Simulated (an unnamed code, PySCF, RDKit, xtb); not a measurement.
# CH2FSi: a search for the lowest isomer, part 2 of 2

Task: start from the formula CH2FSi (odd number of electrons), draw up candidate structures, narrow them down in stages, and characterise the one that lies lowest at 298.15 K.

xtb, the unnamed code and PySCF; isolated molecules. Earlier steps stand in the parts before.

## 13. Frequencies after a tight-binding relaxation (GFN2-xTB)

The input, start.xyz:

```xyz
5
c838b
C     -1.367252    -1.509947    -0.504616
F     -0.382765     0.828126     0.644399
Si    -1.488133     0.311595    -0.473420
H     -1.207569    -2.072763     0.438204
H     -1.911372    -2.089642    -1.274728
```

Launch:

```console
$ xtb start.xyz --gfn 2 --ohess tight --uhf 1
```

The program printed, cut to the lines that bear on the results:

```text
* xtb version 6.7.1
[...]
          :  # basis functions                  20          :
[...]
          :  # electrons                        17          :
[...]
          :  Hamiltonian                  GFN2-xTB          :
[...]
          :  net charge                          0          :
          :  unpaired electrons                  1          :
[...]
   *** convergence criteria satisfied after 15 iterations ***
[...]
   *** GEOMETRY OPTIMIZATION CONVERGED AFTER 8 ITERATIONS ***
[...]
   *** convergence criteria satisfied after 3 iterations ***
[...]
         ::                     SUMMARY                     ::
         :::::::::::::::::::::::::::::::::::::::::::::::::::::
         :: total energy              -9.550023231856 Eh    ::
         :: gradient norm              0.000063076600 Eh/a0 ::
         :: HOMO-LUMO gap              2.244916600992 eV    ::
         ::.................................................::
         :: SCC energy                -9.619506510992 Eh    ::
         :: -> isotropic ES            0.019414885962 Eh    ::
         :: -> anisotropic ES          0.000900182697 Eh    ::
         :: -> anisotropic XC         -0.003403438598 Eh    ::
         :: -> dispersion             -0.001921813684 Eh    ::
         :: repulsion energy           0.069483279136 Eh    ::
         :: add. restraining           0.000000000000 Eh    ::
         :: total charge               0.000000000000 e     ::
         :::::::::::::::::::::::::::::::::::::::::::::::::::::
[...]
         9        1.0000           -0.3194735              -8.6933 (HOMO)
        10                         -0.2369742              -6.4484 (LUMO)
[...]
     #   Z          covCN         q      C6AA      α(0)
     1   6          2.735    -0.220    33.833     9.523
     2   9          0.704    -0.278    12.088     4.105
     3  14          1.589     0.439   184.740    28.928
     4   1          0.925     0.036     2.498     2.472
     5   1          0.925     0.023     2.693     2.566
[...]
          | TOTAL ENERGY               -9.550023231847 Eh   |
          | TOTAL ENTHALPY             -9.519531424590 Eh   |
          | TOTAL FREE ENERGY          -9.550827201869 Eh   |
          | GRADIENT NORM               0.000063102610 Eh/α |
[...]
```

## 14. Electronic excitations (TD-B3LYP/def2-SVPD)

The input, job.py:

```python
from pyscf import gto, dft, tdscf

mol = gto.M(
    atom='''
C   -1.367252  -1.509947  -0.504616
F   -0.382765   0.828126   0.644399
Si  -1.488133   0.311595  -0.473420
H   -1.207569  -2.072763   0.438204
H   -1.911372  -2.089642  -1.274728
''',
    spin=1,
    verbose=3,
    basis='def2-svpd',
    max_memory=1860,
    charge=0,
)

mf = dft.UKS(mol)
mf.xc = 'b3lyp'
mf = mf.density_fit(auxbasis='def2-universal-jkfit')
mf.grids.level = 2
mf.max_cycle = 100
mf.kernel()
if not mf.converged:
    mf = mf.newton().run(mf.mo_coeff, mf.mo_occ)

e_tot = mf.e_tot
print('E(%s) = %.9f' % ('B3LYP', e_tot))

td = tdscf.TDA(mf)
td.nstates = 5
td.kernel()
td.analyze()
roots = td.e * 27.211386
osc = td.oscillator_strength()
print('state   eV      nm      f')
for i, (w, f) in enumerate(zip(roots, osc), 1):
    print('%3d %9.4f %8.1f %9.5f' % (i, w, 1239.842 / w, f))
```

Launch:

```console
$ OMP_NUM_THREADS=1 python job.py
```

The program printed:

```text
WARN: HOMO -0.225431829388038 >= LUMO -0.225431829388038

converged SCF energy = -428.43215453439  <S^2> = 0.7921708  2S+1 = 2.0417353
E(B3LYP) = -428.432154534
Excitation energies (eV)
[1.22760161 3.16185372 4.1435428  5.06775799 5.17041589]

** Excitation energies and oscillator strengths **
state   eV      nm      f
  1    1.2276   1010.0   0.01287
  2    3.1619    392.1   0.00298
  3    4.1435    299.2   0.02895
  4    5.0678    244.7   0.07950
  5    5.1704    239.8   0.00665
```

The roots found:

| excited state | energy (eV) | strength |
| --- | --- | --- |
| 1 | 1.228 | 0.0129 |
| 2 | 3.162 | 0.0030 |
| 3 | 4.144 | 0.0290 |
| 4 | 5.068 | 0.0795 |
| 5 | 5.170 | 0.0066 |

## 15. The cation at the same geometry (PBE0/def2-TZVPD)

The input, input.yaml:

```yaml
crystal:
  periodic: [false, false, false]
  atoms:
    - {symbol: C, position_ang: [-1.367252, -1.509947, -0.504616]}
    - {symbol: F, position_ang: [-0.382765, 0.828126, 0.644399]}
    - {symbol: Si, position_ang: [-1.488133, 0.311595, -0.473420]}
    - {symbol: H, position_ang: [-1.207569, -2.072763, 0.438204]}
    - {symbol: H, position_ang: [-1.911372, -2.089642, -1.274728]}
basis:
  gaussian:
    orbitals: def2-TZVPD
total_charge: 1
hamiltonian:
  xc: {name: PBE0}
```

Launch:

```console
$ dft run input.yaml --threads 1 --pin off --max-ram 2610MiB --events-out events.jsonl --progress --plain --runs-dir runs
```

The program printed:

```text
Warning: RAYON_NUM_THREADS=1 ignored (pool sized by the plan → 1); use --threads N
[... 2 set-up lines as earlier in the session ...]
  parameter a = 0.25
  parameter kappa = 0.804
  parameter beta = 0.06672455060314922
  exchange = (1 - a)*pbe_x(kappa = kappa, mu = beta*pi^2/3) + a*exact_x
  correlation = pbe_c(beta = beta)
769 factors; their error is unknown
mean field evaluation 1: about -11623.7570 eV, gradient 1.0e2 eV
mean field evaluation 2: about -11518.5582 eV, gradient 2.2e2 eV
mean field evaluation 4: about -11647.0511 eV, gradient 1.9e1 eV
mean field evaluation 8: about -11647.7018 eV, gradient 5.8e-1 eV
mean field evaluation 16: about -11647.7063 eV, gradient 1.2e-4 eV
mean field -11647.70628498 eV, -428.0453108741 hartree, gradient 2.7e-5 eV, S^2 0.000000; 0 other end points of the search recorded, 0 dependent functions left out
reference -11647.70631559 eV, -428.0453119992 hartree; 15, 15 occupied and 123, 123 virtual orbitals, 769 factors
Total energy: -11647.70631559 eV, -428.0453119992 hartree
```

Run time: 2.4 s. Hardware: 1 thread of Arm Neoverse V2, shared host.

Difference from the parent: 9.75 eV. Only this spin of the product was run; a higher spin can lie lower.

## 16. The anion at the same geometry (PBE0/def2-TZVPD)

input.yaml: that of step 15 with these lines changed.

```diff
@@ -9,6 +9,5 @@
 basis:
-  gaussian:
-    orbitals: def2-TZVPD
-total_charge: 1
-hamiltonian:
-  xc: {name: PBE0}
+  gaussian: {orbitals: def2-TZVPD}
+total_charge: -1
+hamiltonian: {xc: pbe0}
+scf: {lower_state_search: "off"}
```

Launch:

```console
$ dft run input.yaml --threads 1 --pin off --max-ram 2610MiB --events-out events.jsonl --progress --plain --runs-dir runs
```

The program printed, cut to the lines that bear on the results:

```text
Warning: RAYON_NUM_THREADS=1 ignored (pool sized by the plan → 1); use --threads N
[... 2 set-up lines as earlier in the session ...]
[...]
769 factors; their error is unknown
[...]
mean field -11659.39176787 eV, -428.4747444495 hartree, gradient 7.2e-6 eV, S^2 0.000000; 0 other end points of the search recorded, 0 dependent functions left out
reference -11659.39180053 eV, -428.4747456499 hartree; 16, 16 occupied and 122, 122 virtual orbitals, 769 factors
Total energy: -11659.39180053 eV, -428.4747456499 hartree
Checks for a lower state left out: stability, starts, cluster_reference, orbital_swaps, neighbouring_geometries, increment
```

Run time: 1.6 s. Hardware: 1 thread of Arm Neoverse V2, shared host.

Parent less the species with the added electron: 1.93 eV.

## 17. The quartet at the same geometry (PBE0/def2-TZVPD)

input.yaml: that of step 16 with these lines changed.

```diff
@@ -1 +1,4 @@
+basis:
+  gaussian:
+    orbitals: def2-TZVPD
 crystal:
@@ -8,6 +11,6 @@
     - {symbol: H, position_ang: [-1.911372, -2.089642, -1.274728]}
-basis:
-  gaussian: {orbitals: def2-TZVPD}
-total_charge: -1
-hamiltonian: {xc: pbe0}
-scf: {lower_state_search: "off"}
+magnetization:
+  spin_polarized: true
+  initial_magnetization: 3
+hamiltonian:
+  xc: pbe0
```

Launch:

```console
$ dft run input.yaml --threads 1 --pin off --max-ram 2610MiB --events-out events.jsonl --progress --plain --runs-dir runs
```

The program printed, cut to the lines that bear on the results:

```text
Warning: RAYON_NUM_THREADS=1 ignored (pool sized by the plan → 1); use --threads N
[... 7 set-up lines as earlier in the session ...]
769 factors; their error is unknown
mean field evaluation 1: about -11651.0481 eV, gradient 3.1e1 eV
mean field evaluation 2: about -11647.4071 eV, gradient 4.4e1 eV
mean field evaluation 4: about -11655.0620 eV, gradient 2.5e0 eV
mean field evaluation 8: about -11655.0974 eV, gradient 3.7e-2 eV
mean field evaluation 16: about -11655.1060 eV, gradient 2.0e-4 eV
mean field -11655.10596255 eV, -428.3172440092 hartree, gradient 4.3e-5 eV, S^2 3.756129; 0 other end points of the search recorded, 0 dependent functions left out
reference -11655.10599763 eV, -428.3172452983 hartree; 17, 14 occupied and 121, 124 virtual orbitals, 769 factors
Total energy: -11655.10599763 eV, -428.3172452983 hartree
```

It took 4.5 s on 1 thread of Arm Neoverse V2, shared host.

It lies 2.35 eV above the doublet.

## 18. Stability of the SCF solution (PBE0/def2-SVP)

start.xyz: that of step 13 with these lines changed.

```diff
@@ -1,3 +1,3 @@
 5
-c838b
+
 C     -1.367252    -1.509947    -0.504616
```

The input, input.py:

```python
# C=[Si]F
from pyscf import gto, dft

system = gto.Mole()
system.atom = 'start.xyz'
system.verbose = 3
system.spin = 1
system.max_memory = 1860
system.basis = 'def2-svp'
system.build()

calc0 = dft.UKS(system, xc='pbe0')
calc0 = calc0.density_fit(auxbasis='def2-universal-jkfit')
calc0.max_cycle = 100
calc0.grids.level = 3
calc0.kernel()
if not calc0.converged:
    calc0 = calc0.newton().run(calc0.mo_coeff, calc0.mo_occ)

energy = calc0.e_tot
print('E(%s) = %.9f' % ('PBE0', energy))
mo_i, mo_e, stable_i, stable_e = calc0.stability(internal=True, external=True, return_status=True)
print('stable: internal', stable_i, 'external', stable_e)
```

Launch:

```console
$ OMP_NUM_THREADS=1 python input.py
```

The program printed:

```text
WARN: HOMO -0.22478448378809 >= LUMO -0.224784483788092

converged SCF energy = -428.126851143864  <S^2> = 0.81455611  2S+1 = 2.0635466
E(PBE0) = -428.126851144
<class 'pyscf.df.df_jk.DFUKS'> wavefunction is stable in the internal stability analysis
<class 'pyscf.df.df_jk.DFUKS'> wavefunction is stable in the real -> complex stability analysis
<class 'pyscf.df.df_jk.DFUKS'> wavefunction has an UHF/UKS -> GHF/GKS instability
stable: internal True external False
```

The stability test raises a flag; for an open shell a flag towards a general spinor solution can be the free rotation of the spin.

## 19. Results

This closing draws on all 2 parts.

| quantity | value |
| --- | --- |
| lowest structure found | C=[Si]F, doublet, C1 |
| next finalist | [CH]=[SiH]F, doublet, 21.0 kcal/mol higher in G |
| share at equilibrium, among the finalists | 100.0 % |
| funnel | 14 starts, 6 minima at GFN2-xTB, 4 screening runs, 3 relaxed, 3 ranked |
| harmonic wavenumbers, lowest and highest (PBE-D3(BJ)/def2-SVP) | 155 and 3133 cm⁻¹ |
| rotational constants, same geometry | 0.9172, 0.2505, 0.1983 cm⁻¹ |
| dipole moment (PBE0/def2-TZVPD) | 1.83 D |
| HOMO energy (highest over α and β) (PBE0/def2-TZVPD) | -6.95 eV |
| LUMO energy (lowest over α and β) (PBE0/def2-TZVPD) | -3.76 eV |
| lowest excitation (TD-B3LYP/def2-SVPD) | 1.23 eV (f = 0.013) |
| strongest of the states computed, same level | 5.07 eV (f = 0.080) |
| vertical ionisation energy (to the singlet cation) | 9.75 eV |
| vertical electron affinity | 1.93 eV |
| vertical quartet less doublet | +2.35 eV |

**Reading.** `C=[Si]F` comes out lowest. Among the finalists first place is clear (21.0 kcal/mol); structures outside the list aren't covered. GFN2-xTB, HF/STO-3G, r2SCAN-D4/def2-SVP, PBE-D3(BJ)/def2-SVP, HF/def2-TZVP and MP2/def2-TZVP already put its bonding pattern lowest among the structures in one piece. The stability test raises a flag; for an open shell a flag towards a general spinor solution can be the free rotation of the spin. Lowest found is not proven lowest: the search is finite, and each finalist counts with one conformer.
